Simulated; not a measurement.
in.yaml

```yaml
crystal:
  periodic: [false, false, false]
  atoms:
    - {symbol: C, position_ang: [-0.004921, 0.010138, -0.010229]}
    - {symbol: H, position_ang: [0.359729, 0.760130, 0.737751]}
    - {symbol: H, position_ang: [-0.379120, -0.734906, 0.737979]}
    - {symbol: H, position_ang: [-0.288817, 0.595001, -0.600333]}
    - {symbol: H, position_ang: [0.366849, -0.741034, -0.753505]}
basis:
  gaussian: {orbitals: STO-3G}
total_charge: 1
magnetization: {spin_polarized: true, initial_magnetization: 1}
hamiltonian: {xc: hf}
output: {orbitals: {seedname: orbitals}}
```

```sh
$ dft run in.yaml --threads 1 --pin off --events-out ev --progress --plain --max-ram 2393MiB
```

The program prints:

```
114 factors; integrals over basis functions are off by at most 4.0e-5 eV
mean field evaluation 1: about -1067.1816 eV, gradient 4.1e0 eV
mean field evaluation 2: about -1067.1960 eV, gradient 4.1e0 eV
mean field evaluation 4: about -1067.3158 eV, gradient 1.8e-1 eV
mean field evaluation 8: about -1067.3161 eV, gradient 1.2e-5 eV
mean field -1067.31605985 eV, -39.2231417466 hartree, gradient 1.2e-5 eV, S^2 0.751544; 0 other end points of the search recorded, 0 dependent functions left out
reference -1067.31605985 eV, -39.2231417466 hartree; 5, 4 occupied and 4, 5 virtual orbitals, 114 factors
Total energy: -1067.31605985 eV, -39.2231417466 hartree
```

Ran on 1 thread of Arm Neoverse V1, shared host: 0.06 s wall, 0.06 GiB peak host memory.
